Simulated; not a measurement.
Pulling on the Si1–H2 bond in SiH4 (SMILES [SiH4]) (multiplicity 1 held, fragments rigid). Energies count from the point at 1.480 Å.
Geometry at that point (charge 0, multiplicity 1):
```csv
atom,x (Å),y (Å),z (Å)
Si,0.0000,0.0000,0.0000
H,-0.1836,-1.1463,-0.9184
H,-0.7386,1.1725,-0.5205
H,1.4402,0.3279,0.0981
H,-0.5179,-0.3540,1.3408
```

R- and RO- levels are restricted; in cc, def2 and unpolarised 6-31G sets they are followed outwards from rest. Active spaces are followed from a long bond inwards. Levels need not reach the same state.

Frozen-core correlation.

Programs: an electronic-structure code (Gaussian basis) for Hartree–Fock, density functionals and correlated methods. Each number belongs to the level named beside it.

Task: What is the computed energy at R = 4.737 Å (FIC-MRCISD+Q on CASSCF(2,2)/cc-pV(D+d)Z)?

Result: 386 kJ/mol

Task: Predict the energy at R = 4.737 Å from R-SCS-MP2/cc-pV(D+d)Z.

Result: 483 kJ/mol

Task: Estimate the energy at R = 4.737 Å that R-MP2/cc-pV(D+d)Z returns for this input.

Result: 521 kJ/mol

Doubts at one or more of the structures used: a restricted determinant that unrestricted orbitals would lower (R-MP2/cc-pV(D+d)Z, R-SCS-MP2/cc-pV(D+d)Z).

The program is a first-principles code.
